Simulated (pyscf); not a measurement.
O=In–AsH₂ (SMILES [O]=[In][AsH2]) + H₂ (SMILES [H][H]) → H₂As–In (SMILES [AsH2][In]) [singlet] + H₂O (SMILES O), a concerted two-bond exchange (singlet surface; In–O, H–H broken, H–O, H–O formed). PySCF, gas phase, ωB97X-D3(BJ)/def2-SVP geometries. Energies in kcal/mol from the separated reactants.

Small-basis levels: PySCF, no dispersion term, spherical d functions. AM1 to PM7: differences of heats of formation from MOPAC, which are fitted to 298 K values and so differ in kind from electronic energies by zero-point and thermal terms. GFN2-xTB: tblite. 

```
level                    barrier  reaction energy
-----------------------  -------  ---------------
HF/6-31G*+LANL2DZ           51.9            -64.7
MP2/6-31G*+LANL2DZ          59.1            -19.6
BP86/6-31G*+LANL2DZ         32.8            -24.1
PBE/6-31G*+LANL2DZ          31.5            -24.9
B3LYP/6-31G*+LANL2DZ        37.4            -31.2
M06-2X/6-31G*+LANL2DZ       41.3            -40.5
B3LYP/6-311+G**+LANL2DZ     31.3            -40.8
PBE/def2-SVP                21.7            -41.1
GFN2-xTB                     9.8            -38.5
AM1                          7.2            -98.1
PM6                         37.9            -35.2
PM7                         48.4            -41.9
ωB97M-D3(BJ)/def2-TZVP      41.3            -49.1
```

Against the last row the barrier runs from -34.1 (AM1) to +17.9 kcal/mol (MP2/6-31G*+LANL2DZ). ωB97M-D3(BJ)/def2-TZVP has limits of its own. On the product side the descent ends in a bound adduct, 9.8 kcal/mol under the separated species and 101.4 kcal/mol under the saddle at ωB97X-D3(BJ)/def2-TZVP. At ωB97X-D3(BJ)/def2-TZVP the barrier from the zero used here is 46.1 kcal/mol. O=In–AsH₂ lies 29.1 kcal/mol over its isomer HO–In=AsH (electronic energy, ωB97M-D3(BJ)/def2-TZVP). This is the saddle that the search found; another between the same sides may lie lower. A restricted solution here is unstable towards spin polarisation, so biradical character is likely and single-reference numbers are less safe. In the def2 sets elements up to Kr have no core potential. In the def2 sets elements past Kr carry core potentials, without spin-orbit coupling.
